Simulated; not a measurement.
# C3H4O: a torsion, relaxed point by point, part 2 of 3

Wanted for C3H4O: a torsion, relaxed point by point.

Gaussian bases. The steps go on from the part before.

### 14 Turn 80°, wB97M-V/def2-TZVPP

The input, input.yaml:

```yaml
crystal:
  periodic: [false, false, false]
  atoms:
    - { symbol: C, position_ang: [-1.7888868, -0.36428001, -0.05673859] }
    - { symbol: C, position_ang: [-0.59281494, 0.48074381, 0.29315996] }
    - { symbol: C, position_ang: [0.64194949, 0.14545872, 0.02033908] }
    - { symbol: O, position_ang: [1.73541679, -0.14382242, -0.23703323] }
    - { symbol: H, position_ang: [-1.94446087, -1.18019961, 0.65454221] }
    - { symbol: H, position_ang: [-1.69301851, -0.80695041, -1.04999908] }
    - { symbol: H, position_ang: [-2.68502479, 0.25613594, -0.06303758] }
    - { symbol: H, position_ang: [-0.70264047, 1.38707296, 0.87699869] }
basis:
  gaussian: { orbitals: def2-TZVPP }
hamiltonian:
  xc: { name: wB97M-V }
```

On the command line:

```console
$ dft run input.yaml --threads 4 --pin off --max-ram 10240MiB --backend cpu --events-out ev --progress --plain --runs-dir out
```

Output (excerpt; [...] marks lines left out):

```text
Warning: RAYON_NUM_THREADS=4 ignored (pool sized by the plan → 4); use --threads N
[...]
Functional definition: wB97M-V
[...]
  gx(w, u) = 1 - cx + cx01*u + cx10*w
  gss(w, u) = css00 + css04*u^4 + css10*w + css20*w^2 + css43*w^4*u^3
  gos(w, u) = cos00 + cos10*w + (cos20 + cos21*u)*w^2 + (cos60 + cos61*u)*w^6
[...]
      + integral(e_c_pw_mod_opposite_spin*gos(b97_w_opposite, b97_u_opposite)) + vv10(b, c)
927 factors; their error is unknown
228 factors; integrals over basis functions are off by at most 1.2e-5 eV
[...]
mean field -5222.24558187 eV, -191.9139853687 hartree, gradient 8.6e-5 eV, S^2 0.000000; 0 other end points of the search recorded, 0 dependent functions left out
reference -5222.24562098 eV, -191.9139868059 hartree; 15, 15 occupied and 165, 165 virtual orbitals, 927 factors
Total energy: -5222.24562098 eV, -191.9139868059 hartree
```

Wall time 5.7 s (4 threads of Arm Neoverse N1, shared host); peak memory 0.42 GiB.

### 15 Turn 100°, wB97M-V/def2-TZVPP

The input, input.yaml:

```yaml
crystal:
  periodic: [false, false, false]
  atoms:
    - { symbol: C, position_ang: [-1.78790072, -0.35929348, -0.05806892] }
    - { symbol: C, position_ang: [-0.59411887, 0.4814144, 0.29831767] }
    - { symbol: C, position_ang: [0.63803574, 0.14226589, 0.02007218] }
    - { symbol: O, position_ang: [1.72947376, -0.1517235, -0.24126084] }
    - { symbol: H, position_ang: [-2.14826391, -0.93750939, 0.79765269] }
    - { symbol: H, position_ang: [-1.55023496, -1.06596448, -0.85450395] }
    - { symbol: H, position_ang: [-2.60528468, 0.27136583, -0.412576] }
    - { symbol: H, position_ang: [-0.70567197, 1.3896499, 0.87929696] }
basis:
  gaussian: { orbitals: def2-TZVPP }
hamiltonian:
  xc: { name: wB97M-V }
```

On the command line:

```console
$ dft run input.yaml --threads 4 --pin off --max-ram 10240MiB --backend cpu --events-out ev --progress --plain --runs-dir out
```

Output (excerpt; [...] marks lines left out):

```text
Warning: RAYON_NUM_THREADS=4 ignored (pool sized by the plan → 4); use --threads N
[...]
[... 1 set-up line as earlier in the session ...]
[...]
  gx(w, u) = 1 - cx + cx01*u + cx10*w
  gss(w, u) = css00 + css04*u^4 + css10*w + css20*w^2 + css43*w^4*u^3
  gos(w, u) = cos00 + cos10*w + (cos20 + cos21*u)*w^2 + (cos60 + cos61*u)*w^6
[...]
      + integral(e_c_pw_mod_opposite_spin*gos(b97_w_opposite, b97_u_opposite)) + vv10(b, c)
927 factors; their error is unknown
228 factors; integrals over basis functions are off by at most 1.1e-5 eV
[...]
mean field -5222.27041895 eV, -191.9148981144 hartree, gradient 7.9e-5 eV, S^2 0.000000; 0 other end points of the search recorded, 0 dependent functions left out
reference -5222.27045824 eV, -191.9148995581 hartree; 15, 15 occupied and 165, 165 virtual orbitals, 927 factors
Total energy: -5222.27045824 eV, -191.9148995581 hartree
```

It took 5.7 s on 4 threads of Arm Neoverse N1, shared host; peak memory 0.42 GiB.

### 16 Turn 0°, PBE-D4/def2-TZVPP

The input, input.yaml:

```yaml
crystal:
  periodic: [false, false, false]
  atoms:
    - { symbol: C, position_ang: [-1.78495033, -0.36709597, -0.04626906] }
    - { symbol: C, position_ang: [-0.59269219, 0.47271748, 0.31293537] }
    - { symbol: C, position_ang: [0.63801178, 0.14030202, 0.02156812] }
    - { symbol: O, position_ang: [1.72920331, -0.15658676, -0.23796997] }
    - { symbol: H, position_ang: [-1.48597413, -1.27378156, -0.57330645] }
    - { symbol: H, position_ang: [-2.47214747, 0.18268257, -0.69476703] }
    - { symbol: H, position_ang: [-2.33678646, -0.66927547, 0.8477174] }
    - { symbol: H, position_ang: [-0.71094451, 1.4114777, 0.84165161] }
basis:
  gaussian: { orbitals: def2-TZVPP }
hamiltonian:
  xc: pbe
  dispersion: d4
```

On the command line:

```console
$ dft run input.yaml --threads 4 --pin off --max-ram 10240MiB --backend cpu --events-out ev --progress --plain --runs-dir out
```

Output (excerpt; [...] marks lines left out):

```text
Warning: RAYON_NUM_THREADS=4 ignored (pool sized by the plan → 4); use --threads N
[...]
Functional definition: PBE
[...]
927 factors; their error is unknown
[...]
mean field -5218.07619880 eV, -191.7607633667 hartree, gradient 8.3e-5 eV, S^2 0.000000; 0 other end points of the search recorded, 0 dependent functions left out
reference -5218.07623369 eV, -191.7607646489 hartree; 15, 15 occupied and 165, 165 virtual orbitals, 927 factors
Total energy: -5218.18619066 eV, -191.7648054932 hartree
```

It took 1.4 s on 4 threads of Arm Neoverse N1, shared host; peak memory 0.17 GiB.

### 17 Turn 20°, PBE-D4/def2-TZVPP

The input, input.yaml:

```yaml
crystal:
  periodic: [false, false, false]
  atoms:
    - { symbol: C, position_ang: [-1.78455065, -0.36744131, -0.05205319] }
    - { symbol: C, position_ang: [-0.59124276, 0.46561743, 0.32296301] }
    - { symbol: C, position_ang: [0.64038224, 0.1376781, 0.02932151] }
    - { symbol: O, position_ang: [1.73345837, -0.16183618, -0.21853134] }
    - { symbol: H, position_ang: [-1.49942824, -1.39816142, -0.26612331] }
    - { symbol: H, position_ang: [-2.30493254, 0.03360708, -0.92623637] }
    - { symbol: H, position_ang: [-2.49626621, -0.39711908, 0.77589096] }
    - { symbol: H, position_ang: [-0.71366654, 1.42843525, 0.80542247] }
basis:
  gaussian: { orbitals: def2-TZVPP }
hamiltonian:
  xc: pbe
  dispersion: d4
```

On the command line:

```console
$ dft run input.yaml --threads 4 --pin off --max-ram 10240MiB --backend cpu --events-out ev --progress --plain --runs-dir out
```

Output (excerpt; [...] marks lines left out):

```text
Warning: RAYON_NUM_THREADS=4 ignored (pool sized by the plan → 4); use --threads N
[...]
[... 1 set-up line as earlier in the session ...]
[...]
927 factors; their error is unknown
[...]
mean field -5218.06680899 eV, -191.7604182977 hartree, gradient 7.1e-5 eV, S^2 0.000000; 0 other end points of the search recorded, 0 dependent functions left out
reference -5218.06684373 eV, -191.7604195743 hartree; 15, 15 occupied and 165, 165 virtual orbitals, 927 factors
Total energy: -5218.17675571 eV, -191.7644587652 hartree
```

Run time: 1.4 s. Hardware: 4 threads of Arm Neoverse N1, shared host; peak memory 0.17 GiB.

### 18 Turn 40°, PBE-D4/def2-TZVPP

The input, input.yaml:

```yaml
crystal:
  periodic: [false, false, false]
  atoms:
    - { symbol: C, position_ang: [-1.78495564, -0.37082173, -0.05655716] }
    - { symbol: C, position_ang: [-0.58954184, 0.46140755, 0.32354716] }
    - { symbol: C, position_ang: [0.64482421, 0.13867336, 0.03383955] }
    - { symbol: O, position_ang: [1.74048987, -0.15661497, -0.20664958] }
    - { symbol: H, position_ang: [-1.59192514, -1.43791513, 0.06491082] }
    - { symbol: H, position_ang: [-2.11128142, -0.19106399, -1.08443897] }
    - { symbol: H, position_ang: [-2.6181816, -0.12400667, 0.60271901] }
    - { symbol: H, position_ang: [-0.71210448, 1.43148745, 0.79071533] }
basis:
  gaussian: { orbitals: def2-TZVPP }
hamiltonian:
  xc: pbe
  dispersion: d4
```

On the command line:

```console
$ dft run input.yaml --threads 4 --pin off --max-ram 10240MiB --backend cpu --events-out ev --progress --plain --runs-dir out
```

Output (excerpt; [...] marks lines left out):

```text
Warning: RAYON_NUM_THREADS=4 ignored (pool sized by the plan → 4); use --threads N
[...]
[... 1 set-up line as earlier in the session ...]
[...]
927 factors; their error is unknown
[...]
mean field -5218.04468451 eV, -191.7596052380 hartree, gradient 6.8e-5 eV, S^2 0.000000; 0 other end points of the search recorded, 0 dependent functions left out
reference -5218.04471927 eV, -191.7596065155 hartree; 15, 15 occupied and 165, 165 virtual orbitals, 927 factors
Total energy: -5218.15449747 eV, -191.7636407899 hartree
```

Run time: 1.5 s. Hardware: 4 threads of Arm Neoverse N1, shared host; peak memory 0.16 GiB.

### 19 Turn 60°, PBE-D4/def2-TZVPP

The input, input.yaml:

```yaml
crystal:
  periodic: [false, false, false]
  atoms:
    - { symbol: C, position_ang: [-1.78675016, -0.37168659, -0.05743402] }
    - { symbol: C, position_ang: [-0.58986737, 0.46860384, 0.30770407] }
    - { symbol: C, position_ang: [0.64637981, 0.14325937, 0.02916159] }
    - { symbol: O, position_ang: [1.7423875, -0.14598134, -0.21682835] }
    - { symbol: H, position_ang: [-1.74997276, -1.36570178, 0.39400672] }
    - { symbol: H, position_ang: [-1.89744888, -0.49191742, -1.13764473] }
    - { symbol: H, position_ang: [-2.68815978, 0.11819204, 0.30962417] }
    - { symbol: H, position_ang: [-0.70624576, 1.411876, 0.82758266] }
basis:
  gaussian: { orbitals: def2-TZVPP }
hamiltonian:
  xc: pbe
  dispersion: d4
```

On the command line:

```console
$ dft run input.yaml --threads 4 --pin off --max-ram 10240MiB --backend cpu --events-out ev --progress --plain --runs-dir out
```

Output (excerpt; [...] marks lines left out):

```text
Warning: RAYON_NUM_THREADS=4 ignored (pool sized by the plan → 4); use --threads N
[...]
[... 1 set-up line as earlier in the session ...]
[...]
927 factors; their error is unknown
[...]
mean field -5218.02964462 eV, -191.7590525324 hartree, gradient 7.2e-5 eV, S^2 0.000000; 0 other end points of the search recorded, 0 dependent functions left out
reference -5218.02967929 eV, -191.7590538065 hartree; 15, 15 occupied and 165, 165 virtual orbitals, 927 factors
Total energy: -5218.13937057 eV, -191.7630848864 hartree
```

Run time: 1.5 s. Hardware: 4 threads of Arm Neoverse N1, shared host; peak memory 0.17 GiB.

### 20 Turn 80°, PBE-D4/def2-TZVPP

The input, input.yaml:

```yaml
crystal:
  periodic: [false, false, false]
  atoms:
    - { symbol: C, position_ang: [-1.7888868, -0.36428001, -0.05673859] }
    - { symbol: C, position_ang: [-0.59281494, 0.48074381, 0.29315996] }
    - { symbol: C, position_ang: [0.64194949, 0.14545872, 0.02033908] }
    - { symbol: O, position_ang: [1.73541679, -0.14382242, -0.23703323] }
    - { symbol: H, position_ang: [-1.94446087, -1.18019961, 0.65454221] }
    - { symbol: H, position_ang: [-1.69301851, -0.80695041, -1.04999908] }
    - { symbol: H, position_ang: [-2.68502479, 0.25613594, -0.06303758] }
    - { symbol: H, position_ang: [-0.70264047, 1.38707296, 0.87699869] }
basis:
  gaussian: { orbitals: def2-TZVPP }
hamiltonian:
  xc: pbe
  dispersion: d4
```

On the command line:

```console
$ dft run input.yaml --threads 4 --pin off --max-ram 10240MiB --backend cpu --events-out ev --progress --plain --runs-dir out
```

Output (excerpt; [...] marks lines left out):

```text
Warning: RAYON_NUM_THREADS=4 ignored (pool sized by the plan → 4); use --threads N
[...]
[... 1 set-up line as earlier in the session ...]
[...]
927 factors; their error is unknown
[...]
mean field -5218.04264941 eV, -191.7595304495 hartree, gradient 6.9e-5 eV, S^2 0.000000; 0 other end points of the search recorded, 0 dependent functions left out
reference -5218.04268415 eV, -191.7595317262 hartree; 15, 15 occupied and 165, 165 virtual orbitals, 927 factors
Total energy: -5218.15247548 eV, -191.7635664830 hartree
```

Run time: 1.5 s. Hardware: 4 threads of Arm Neoverse N1, shared host; peak memory 0.16 GiB.

### 21 Turn 100°, PBE-D4/def2-TZVPP

The input, input.yaml:

```yaml
crystal:
  periodic: [false, false, false]
  atoms:
    - { symbol: C, position_ang: [-1.78790072, -0.35929348, -0.05806892] }
    - { symbol: C, position_ang: [-0.59411887, 0.4814144, 0.29831767] }
    - { symbol: C, position_ang: [0.63803574, 0.14226589, 0.02007218] }
    - { symbol: O, position_ang: [1.72947376, -0.1517235, -0.24126084] }
    - { symbol: H, position_ang: [-2.14826391, -0.93750939, 0.79765269] }
    - { symbol: H, position_ang: [-1.55023496, -1.06596448, -0.85450395] }
    - { symbol: H, position_ang: [-2.60528468, 0.27136583, -0.412576] }
    - { symbol: H, position_ang: [-0.70567197, 1.3896499, 0.87929696] }
basis:
  gaussian: { orbitals: def2-TZVPP }
hamiltonian:
  xc: pbe
  dispersion: d4
```

On the command line:

```console
$ dft run input.yaml --threads 4 --pin off --max-ram 10240MiB --backend cpu --events-out ev --progress --plain --runs-dir out
```

Output (excerpt; [...] marks lines left out):

```text
Warning: RAYON_NUM_THREADS=4 ignored (pool sized by the plan → 4); use --threads N
[...]
[... 1 set-up line as earlier in the session ...]
[...]
927 factors; their error is unknown
[...]
mean field -5218.06601103 eV, -191.7603889731 hartree, gradient 7.1e-5 eV, S^2 0.000000; 0 other end points of the search recorded, 0 dependent functions left out
reference -5218.06604576 eV, -191.7603902496 hartree; 15, 15 occupied and 165, 165 virtual orbitals, 927 factors
Total energy: -5218.17597003 eV, -191.7644298921 hartree
```

Run time: 1.5 s. Hardware: 4 threads of Arm Neoverse N1, shared host; peak memory 0.17 GiB.

### 22 Turn 0°, B2PLYP/def2-TZVPP

The input, input.yaml:

```yaml
crystal:
  periodic: [false, false, false]
  atoms:
    - { symbol: C, position_ang: [-1.78495033, -0.36709597, -0.04626906] }
    - { symbol: C, position_ang: [-0.59269219, 0.47271748, 0.31293537] }
    - { symbol: C, position_ang: [0.63801178, 0.14030202, 0.02156812] }
    - { symbol: O, position_ang: [1.72920331, -0.15658676, -0.23796997] }
    - { symbol: H, position_ang: [-1.48597413, -1.27378156, -0.57330645] }
    - { symbol: H, position_ang: [-2.47214747, 0.18268257, -0.69476703] }
    - { symbol: H, position_ang: [-2.33678646, -0.66927547, 0.8477174] }
    - { symbol: H, position_ang: [-0.71094451, 1.4114777, 0.84165161] }
basis:
  gaussian: { orbitals: def2-TZVPP }
hamiltonian:
  xc: { name: B2PLYP }
```

On the command line:

```console
$ dft run input.yaml --threads 4 --pin off --max-ram 10240MiB --backend cpu --events-out ev --progress --plain --runs-dir out
```

Output (excerpt; [...] marks lines left out):

```text
Warning: RAYON_NUM_THREADS=4 ignored (pool sized by the plan → 4); use --threads N
[...]
Functional definition: B2PLYP
[...]
1089 factors; integrals over basis functions are off by at most 8.4e-4 eV
[...]
mean field -5213.81219877 eV, -191.6040642558 hartree, gradient 2.1e-6 eV, S^2 0.000000; 0 other end points of the search recorded, 0 dependent functions left out
4 core orbitals not correlated: weight in the atoms' cores, before any rotation towards them, 1.000 or more for the frozen orbitals, at most 0.000 for the correlated occupied ones
reference -5213.81234752 eV, -191.6040697225 hartree; 11, 11 occupied and 165, 165 virtual orbitals, 1089 factors
second order -23.61282460 eV of doubles, -0.00000000 eV of singles
Total energy: -5220.18781016 eV, -191.8383636532 hartree
```

It took 3.2 s on 4 threads of Arm Neoverse N1, shared host; peak memory 0.32 GiB.

### 23 Turn 20°, B2PLYP/def2-TZVPP

The input, input.yaml:

```yaml
crystal:
  periodic: [false, false, false]
  atoms:
    - { symbol: C, position_ang: [-1.78455065, -0.36744131, -0.05205319] }
    - { symbol: C, position_ang: [-0.59124276, 0.46561743, 0.32296301] }
    - { symbol: C, position_ang: [0.64038224, 0.1376781, 0.02932151] }
    - { symbol: O, position_ang: [1.73345837, -0.16183618, -0.21853134] }
    - { symbol: H, position_ang: [-1.49942824, -1.39816142, -0.26612331] }
    - { symbol: H, position_ang: [-2.30493254, 0.03360708, -0.92623637] }
    - { symbol: H, position_ang: [-2.49626621, -0.39711908, 0.77589096] }
    - { symbol: H, position_ang: [-0.71366654, 1.42843525, 0.80542247] }
basis:
  gaussian: { orbitals: def2-TZVPP }
hamiltonian:
  xc: { name: B2PLYP }
```

On the command line:

```console
$ dft run input.yaml --threads 4 --pin off --max-ram 10240MiB --backend cpu --events-out ev --progress --plain --runs-dir out
```

Output (excerpt; [...] marks lines left out):

```text
Warning: RAYON_NUM_THREADS=4 ignored (pool sized by the plan → 4); use --threads N
[...]
[... 1 set-up line as earlier in the session ...]
[...]
1090 factors; integrals over basis functions are off by at most 9.3e-4 eV
[...]
mean field -5213.80073457 eV, -191.6036429545 hartree, gradient 8.9e-6 eV, S^2 0.000000; 0 other end points of the search recorded, 0 dependent functions left out
4 core orbitals not correlated: weight in the atoms' cores, before any rotation towards them, 1.000 or more for the frozen orbitals, at most 0.000 for the correlated occupied ones
reference -5213.80088263 eV, -191.6036483955 hartree; 11, 11 occupied and 165, 165 virtual orbitals, 1090 factors
second order -23.61811392 eV of doubles, -0.00000000 eV of singles
Total energy: -5220.17777339 eV, -191.8379948085 hartree
```

Wall time 3.3 s (4 threads of Arm Neoverse N1, shared host); peak memory 0.32 GiB.

### 24 Turn 40°, B2PLYP/def2-TZVPP

The input, input.yaml:

```yaml
crystal:
  periodic: [false, false, false]
  atoms:
    - { symbol: C, position_ang: [-1.78495564, -0.37082173, -0.05655716] }
    - { symbol: C, position_ang: [-0.58954184, 0.46140755, 0.32354716] }
    - { symbol: C, position_ang: [0.64482421, 0.13867336, 0.03383955] }
    - { symbol: O, position_ang: [1.74048987, -0.15661497, -0.20664958] }
    - { symbol: H, position_ang: [-1.59192514, -1.43791513, 0.06491082] }
    - { symbol: H, position_ang: [-2.11128142, -0.19106399, -1.08443897] }
    - { symbol: H, position_ang: [-2.6181816, -0.12400667, 0.60271901] }
    - { symbol: H, position_ang: [-0.71210448, 1.43148745, 0.79071533] }
basis:
  gaussian: { orbitals: def2-TZVPP }
hamiltonian:
  xc: { name: B2PLYP }
```

On the command line:

```console
$ dft run input.yaml --threads 4 --pin off --max-ram 10240MiB --backend cpu --events-out ev --progress --plain --runs-dir out
```

Output (excerpt; [...] marks lines left out):

```text
Warning: RAYON_NUM_THREADS=4 ignored (pool sized by the plan → 4); use --threads N
[...]
[... 1 set-up line as earlier in the session ...]
[...]
1090 factors; integrals over basis functions are off by at most 1.0e-3 eV
[...]
mean field -5213.77396200 eV, -191.6026590805 hartree, gradient 9.2e-6 eV, S^2 0.000000; 0 other end points of the search recorded, 0 dependent functions left out
4 core orbitals not correlated: weight in the atoms' cores, before any rotation towards them, 1.000 or more for the frozen orbitals, at most 0.000 for the correlated occupied ones
reference -5213.77411006 eV, -191.6026645217 hartree; 11, 11 occupied and 165, 165 virtual orbitals, 1090 factors
second order -23.62791260 eV of doubles, -0.00000000 eV of singles
Total energy: -5220.15364646 eV, -191.8371081603 hartree
```

It took 3.3 s on 4 threads of Arm Neoverse N1, shared host; peak memory 0.32 GiB.

### 25 Turn 60°, B2PLYP/def2-TZVPP

The input, input.yaml:

```yaml
crystal:
  periodic: [false, false, false]
  atoms:
    - { symbol: C, position_ang: [-1.78675016, -0.37168659, -0.05743402] }
    - { symbol: C, position_ang: [-0.58986737, 0.46860384, 0.30770407] }
    - { symbol: C, position_ang: [0.64637981, 0.14325937, 0.02916159] }
    - { symbol: O, position_ang: [1.7423875, -0.14598134, -0.21682835] }
    - { symbol: H, position_ang: [-1.74997276, -1.36570178, 0.39400672] }
    - { symbol: H, position_ang: [-1.89744888, -0.49191742, -1.13764473] }
    - { symbol: H, position_ang: [-2.68815978, 0.11819204, 0.30962417] }
    - { symbol: H, position_ang: [-0.70624576, 1.411876, 0.82758266] }
basis:
  gaussian: { orbitals: def2-TZVPP }
hamiltonian:
  xc: { name: B2PLYP }
```

On the command line:

```console
$ dft run input.yaml --threads 4 --pin off --max-ram 10240MiB --backend cpu --events-out ev --progress --plain --runs-dir out
```

Output (excerpt; [...] marks lines left out):

```text
Warning: RAYON_NUM_THREADS=4 ignored (pool sized by the plan → 4); use --threads N
[...]
[... 1 set-up line as earlier in the session ...]
[...]
1089 factors; integrals over basis functions are off by at most 1.0e-3 eV
[...]
mean field -5213.75644795 eV, -191.6020154509 hartree, gradient 2.2e-6 eV, S^2 0.000000; 0 other end points of the search recorded, 0 dependent functions left out
4 core orbitals not correlated: weight in the atoms' cores, before any rotation towards them, 1.000 or more for the frozen orbitals, at most 0.000 for the correlated occupied ones
reference -5213.75659590 eV, -191.6020208882 hartree; 11, 11 occupied and 165, 165 virtual orbitals, 1089 factors
second order -23.63154535 eV of doubles, -0.00000000 eV of singles
Total energy: -5220.13711315 eV, -191.8365005721 hartree
```

Run time: 3.3 s. Hardware: 4 threads of Arm Neoverse N1, shared host; peak memory 0.32 GiB.

### 26 Turn 80°, B2PLYP/def2-TZVPP

The input, input.yaml:

```yaml
crystal:
  periodic: [false, false, false]
  atoms:
    - { symbol: C, position_ang: [-1.7888868, -0.36428001, -0.05673859] }
    - { symbol: C, position_ang: [-0.59281494, 0.48074381, 0.29315996] }
    - { symbol: C, position_ang: [0.64194949, 0.14545872, 0.02033908] }
    - { symbol: O, position_ang: [1.73541679, -0.14382242, -0.23703323] }
    - { symbol: H, position_ang: [-1.94446087, -1.18019961, 0.65454221] }
    - { symbol: H, position_ang: [-1.69301851, -0.80695041, -1.04999908] }
    - { symbol: H, position_ang: [-2.68502479, 0.25613594, -0.06303758] }
    - { symbol: H, position_ang: [-0.70264047, 1.38707296, 0.87699869] }
basis:
  gaussian: { orbitals: def2-TZVPP }
hamiltonian:
  xc: { name: B2PLYP }
```

On the command line:

```console
$ dft run input.yaml --threads 4 --pin off --max-ram 10240MiB --backend cpu --events-out ev --progress --plain --runs-dir out
```

Output (excerpt; [...] marks lines left out):

```text
Warning: RAYON_NUM_THREADS=4 ignored (pool sized by the plan → 4); use --threads N
[...]
[... 1 set-up line as earlier in the session ...]
[...]
1090 factors; integrals over basis functions are off by at most 8.9e-4 eV
[...]
mean field -5213.77149396 eV, -191.6025683817 hartree, gradient 9.4e-6 eV, S^2 0.000000; 0 other end points of the search recorded, 0 dependent functions left out
4 core orbitals not correlated: weight in the atoms' cores, before any rotation towards them, 1.000 or more for the frozen orbitals, at most 0.000 for the correlated occupied ones
reference -5213.77164199 eV, -191.6025738219 hartree; 11, 11 occupied and 165, 165 virtual orbitals, 1090 factors
second order -23.62872103 eV of doubles, -0.00000000 eV of singles
Total energy: -5220.15139667 eV, -191.8370254819 hartree
```

Wall time 3.3 s (4 threads of Arm Neoverse N1, shared host); peak memory 0.32 GiB.

(Part 2 of 3 ends here.)
